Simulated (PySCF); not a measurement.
The PySCF input:
```python
from pyscf import gto, scf, dft

mol = gto.M(
    atom='''
C    -0.18079014   -1.61580414    0.00036893
C     0.56661727   -0.51823197   -0.00249564
C     0.00984574    0.77832356    0.00014554
H    -1.25731398   -1.56538366    0.00488629
H     0.26122400   -2.59764951   -0.00171648
H     1.64864793   -0.55402136   -0.00703253
N    -0.43237074    1.83590426    0.00224997
''',
    basis='6-31g**',
    verbose=4,
)

mf = dft.UKS(mol)
mf.xc = 'b3lyp'
mf.kernel()
mf.analyze()
```

What is the computed total energy (B3LYP/6-31G** (PySCF))?

-170.8305 Eh

Predict the dipole moment from B3LYP/6-31G**.

3.83 D

Give the HOMO energy at the level B3LYP/6-31G**.

-7.90 eV
